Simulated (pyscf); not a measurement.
This saddle point was located with ωB97X-D3(BJ)/def2-SVP in PySCF.

```xyz
9

O      0.8619     1.8341     0.1587
Cr     0.2334     0.4823    -0.1533
O      1.2674    -0.5756     0.1674
Cl    -1.6808    -1.6493    -0.4174
Cl    -0.1509     0.6541    -2.2449
N     -1.0899     0.4416     1.2504
H     -1.7110    -0.5929     0.5973
H     -0.7017     0.1036     2.1339
H     -1.5057     1.3619     1.4106
```
Charge 0, spin multiplicity 1.

Surface: singlet, charge 0. Lowest wavenumbers (cm⁻¹): 843i, 82, 135, 163, 184.

Task: Which two sides does it connect, and which bonds change?

Result: O=Cr(=O)(Cl)–Cl + NH₃ ⇌ H₂N–Cr(=O)(=O)–Cl + HCl, a four-centre exchange read from left to right: Cl–Cr, H–N broken and Cr–N, Cl–H formed. At ωB97M-D3(BJ)/def2-TZVP it lies +0.90 eV from the left side and +0.66 eV from the right (each side as separated species at their lowest minima found). On the reactant side the descent ends in an adduct with a Cr–N contact, 0.51 eV under the separated species and 1.39 eV under the saddle at ωB97X-D3(BJ)/def2-TZVP. On the product side the descent ends in a complex (not fully relaxed), 0.22 eV under the separated species and 0.79 eV under the saddle at ωB97X-D3(BJ)/def2-TZVP. What is counted as formed (Cr–N) is already present as a longer contact in the reactant adduct; forming that adduct is a step of its own. This is the saddle that the search found; another between the same sides may lie lower.
